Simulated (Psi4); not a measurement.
**C2H5S (SMILES [CH2]SC) at UPBE/def2-SVPD**

Aim: the energy change on altering one bond length of C2H5S at UPBE/def2-SVPD, from 2 runs. 

Program for the calculation: Psi4 1.11.

1 further run of the same task is left out (set aside as unsound or not needed).

### Step 1. The structure to begin with

The species is C2H5S (8 atoms), meant as a doublet with charge 0. SMILES: `[CH2]SC`. Geometry: relaxed at PBE0-D4/def2-TZVP. This is one conformer, not always the lowest.

Bond lengths: C1–S2 1.695 Å, S2–C3 1.794 Å, C1–H4 1.080 Å, C1–H5 1.080 Å, C3–H6 1.091 Å, C3–H7 1.090 Å, C3–H8 1.091 Å. Angles: C1–S2–C3 101.6°, S2–C1–H4 121.4°, S2–C1–H5 117.4°, S2–C3–H6 110.5°, S2–C3–H7 107.2°, S2–C3–H8 110.5°, H4–C1–H5 120.8°, H6–C3–H7 109.1°, H6–C3–H8 110.1°, H7–C3–H8 109.3°.

### Step 2. A single-point energy at UPBE/def2-SVPD

File job.in:

```
memory 1.6 GB

molecule system {
  0 2
  C
  S 1 1.69485
  C 2 1.793879 1 101.60215
  H 1 1.080475 2 121.37579 3 8.64935
  H 1 1.079955 4 120.82845 2 -172.62205
  H 3 1.090885 2 110.50506 1 -60.43289
  H 3 1.089804 6 109.14029 2 117.67626
  H 3 1.09061 7 109.30331 6 -120.4416
  symmetry c1
}

set {
  basis                def2-SVPD
  reference            uks
  puream               true
  e_convergence        1e-09
  d_convergence        1e-08
  scf_type             pk
  dft_radial_points    99
  dft_spherical_points 590
  maxiter              200
}

energy_value, wavefunction = energy("pbe", return_wfn=True)
oeprop(wavefunction, "LOWDIN_CHARGES", "MAYER_INDICES", "QUADRUPOLE", title="PBE")
```

The run is started by

```bash
$ psi4 job.in job.out -n 1
```

job.out (excerpt; [...] marks lines left out):

```text
[...]
  Running in c1 symmetry.
[...]
  Nuclear repulsion =  104.731059807722815
[...]
  Multiplicity = 2
[...]
  Nalpha       = 17
  Nbeta        = 16
[...]
    Number of basis functions: 107
[...]
   @UKS iter   1:  -476.42955213851718    1.23177e-01   8.58941e-03 ADIIS/DIIS
[...]
   @UKS iter  15:  -476.89114225377648   -3.29692e-12   4.88778e-09 DIIS
[...]
   @S^2 Observed:                7.534167620E-01
[...]
    Orbital Energies [Eh]
    ---------------------
    Alpha Occupied:
       1A    -88.061203     2A     -9.930129     3A     -9.909400
       4A     -7.698986     5A     -5.727093     6A     -5.722150
       7A     -5.719001     8A     -0.750713     9A     -0.635067
      10A     -0.531725    11A     -0.413118    12A     -0.400326
      13A     -0.396161    14A     -0.345735    15A     -0.296895
      16A     -0.268886    17A     -0.135521
    Alpha Virtual:
      18A     -0.010225    19A      0.007332    20A      0.021136
      21A      0.044342    22A      0.046108    23A      0.059223
      24A      0.073072    25A      0.077567    26A      0.094840
[...]
  @UKS Final Energy:  -476.89114225377648
   => Energetics <=
    Nuclear Repulsion Energy =            104.7310598077228150
    One-Electron Energy =                -862.5754949229601607
    Two-Electron Energy =                 319.0023323057417883
    DFT Exchange-Correlation Energy =     -38.0490394442808864
    Empirical Dispersion Energy =           0.0000000000000000
    VV10 Nonlocal Energy =                  0.0000000000000000
    Total Energy =                       -476.8911422537764793
[...]
 Multipole Moments:
 ------------------------------------------------------------------------------------
     Multipole            Electronic (a.u.)      Nuclear  (a.u.)        Total (a.u.)
 ------------------------------------------------------------------------------------
 L = 1.  Multiply by 2.5417464519 to convert [e a0] to [Debye]
 Dipole X            :          0.0616235           -0.0998491           -0.0382256
 Dipole Y            :          3.1977302           -3.7689659           -0.5712357
 Dipole Z            :          1.4871779           -1.4257314            0.0614466
 Magnitude           :                                                    0.5758013
 L = 2.  Multiply by 1.3450342976 to convert [e a0^2] to [Debye ang]
 Quadrupole XX       :        -27.4916003            5.7773696          -21.7142306
 Quadrupole XY       :         -0.2633375            0.3551412            0.0918037
[...]
```

Wall time 37 s (1 thread of AMD EPYC 9R45 (Zen 5), shared host); peak memory 0.63 GiB.

### Step 3. The distorted shape: energy and forces at UPBE/def2-SVPD

File calc.py:

```python
import psi4

psi4.set_memory(1600000000)
psi4.set_num_threads(1)
psi4.set_output_file('psi4.out', False)

m = psi4.geometry("""
0 2
C     -0.737566     1.331368    -0.834081
S      0.873434     0.846468    -0.628981
C      0.650100    -0.872700     0.489300
H     -1.543366     0.844868    -0.303581
H     -0.918466     2.218968    -1.422081
H      0.157500    -0.650800     1.437000
H      1.649000    -1.260500     0.688000
H      0.077800    -1.617600    -0.064800
units angstrom
symmetry c1
""")

options = {'basis': 'def2-SVPD', 'reference': 'uks', 'puream': True, 'e_convergence': 1e-09, 'd_convergence': 1e-08, 'scf_type': 'pk', 'dft_radial_points': 99, 'dft_spherical_points': 590, 'maxiter': 200}
psi4.set_options(options)

e, wfn = psi4.gradient("pbe", return_wfn=True)
print('gradient / Eh bohr^-1')
print(e.np.round(6))
print(f'energy = {wfn.energy():.10f} Eh')
for k, v in sorted(psi4.core.scalar_variables().items()):
    print(f'{k:45s} {v:18.10f}')
```

The run is started by

```bash
$ python calc.py
```

psi4.out (excerpt; [...] marks lines left out):

```text
[...]
  Running in c1 symmetry.
[...]
  Nuclear repulsion =   99.162248127419375
[...]
  Multiplicity = 2
[...]
  Nalpha       = 17
  Nbeta        = 16
[...]
    Number of basis functions: 107
[...]
   @UKS iter   1:  -476.39818000005494   -5.65952e-02   8.71132e-03 ADIIS/DIIS
[...]
   @UKS iter  15:  -476.87684943049442   -2.27374e-12   7.09558e-09 DIIS
[...]
   @S^2 Observed:                7.534475588E-01
[...]
  @UKS Final Energy:  -476.87684943049442
   => Energetics <=
    Nuclear Repulsion Energy =             99.1622481274193746
    One-Electron Energy =                -851.4942667659590825
    Two-Electron Energy =                 313.4260031692078314
    DFT Exchange-Correlation Energy =     -37.9708339611625476
    Empirical Dispersion Energy =           0.0000000000000000
    VV10 Nonlocal Energy =                  0.0000000000000000
    Total Energy =                       -476.8768494304944170
[...]
 Multipole Moments:
 ------------------------------------------------------------------------------------
     Multipole            Electronic (a.u.)      Nuclear  (a.u.)        Total (a.u.)
 ------------------------------------------------------------------------------------
 L = 1.  Multiply by 2.5417464519 to convert [e a0] to [Debye]
 Dipole X            :          2.3979511           -2.5498374           -0.1518863
 Dipole Y            :          2.4204300           -2.8935934           -0.4731634
 Dipole Z            :         -1.7850798            2.1443153            0.3592355
 Magnitude           :                                                    0.6131909
[...]
  -Total Gradient:
     Atom            X                  Y                   Z
    ------   -----------------  -----------------  -----------------
       1        0.003420909410     0.003422579641    -0.001517638819
       2       -0.008677333375     0.044878895590    -0.028797161238
       3       -0.004694394221    -0.034522158524     0.023033973445
       4        0.008901687780     0.004071439619    -0.005221716871
       5        0.001290294915    -0.009266526907     0.006895062750
       6        0.004808977739    -0.008702386153    -0.005631557433
       7       -0.010711910873    -0.001392492466     0.001457850853
       8        0.005659010336     0.001515943531     0.009776304237
[...]
```

On the terminal:

```text
gradient / Eh bohr^-1
[[ 0.003421  0.003423 -0.001518]
 [-0.008677  0.044879 -0.028797]
 [-0.004694 -0.034522  0.023034]
 [ 0.008902  0.004071 -0.005222]
 [ 0.00129  -0.009267  0.006895]
 [ 0.004809 -0.008702 -0.005632]
 [-0.010712 -0.001392  0.001458]
 [ 0.005659  0.001516  0.009776]]
energy = -476.8768494305 Eh
CURRENT ENERGY                                   -476.8768494305
CURRENT REFERENCE ENERGY                         -476.8768494305
DD SOLVATION ENERGY                                 0.0000000000
DFT FUNCTIONAL TOTAL ENERGY                      -476.8768494305
DFT TOTAL ENERGY                                 -476.8768494305
DFT VV10 ENERGY                                     0.0000000000
DFT XC ENERGY                                     -37.9708339612
GRID ELECTRONS ALPHA                               16.9999998052
GRID ELECTRONS BETA                                15.9999999714
GRID ELECTRONS TOTAL                               32.9999997766
NUCLEAR REPULSION ENERGY                           99.1622481274
ONE-ELECTRON ENERGY                              -851.4942667660
PCM POLARIZATION ENERGY                             0.0000000000
PE ENERGY                                           0.0000000000
SCF ITERATION ENERGY                             -476.8768494305
SCF ITERATIONS                                     15.0000000000
SCF TOTAL ENERGY                                 -476.8768494305
TWO-ELECTRON ENERGY                               313.4260031692
XC GRID RADIAL POINTS                              99.0000000000
XC GRID SPHERICAL POINTS                          590.0000000000
XC GRID TOTAL POINTS                           448160.0000000000
```

Wall time 44 s (1 thread of AMD EPYC 9R45 (Zen 5), shared host); peak memory 0.63 GiB.

### Step 4. Summary of results

Level: UPBE/def2-SVPD.

| quantity | value |
| --- | --- |
| first shape: total energy | -476.89114 Eh |
| first shape: dipole moment | 1.46 D |
| first shape: HOMO energy (highest over α and β) | -3.69 eV |
| first shape: LUMO energy (lowest over α and β) | -2.29 eV |
| first shape: ⟨S²⟩ | 0.753 |
| distorted shape: total energy | -476.87685 Eh |
| distorted shape: dipole moment | 1.56 D |
| distorted shape: HOMO energy (highest over α and β) | -3.67 eV |
| distorted shape: LUMO energy (lowest over α and β) | -2.23 eV |
| distorted shape: ⟨S²⟩ | 0.753 |
| distorted shape: largest force on an atom | 2.778 eV/Å |
| energy change with the S2–C3 bond stretched from 1.794 to 2.063 Å | 0.389 eV |

**Reading.** With the S2–C3 bond stretched from 1.794 to 2.063 Å the energy rises by 0.39 eV (9.0 kcal/mol). The first shape isn't relaxed at this level, so the change isn't measured from a minimum.
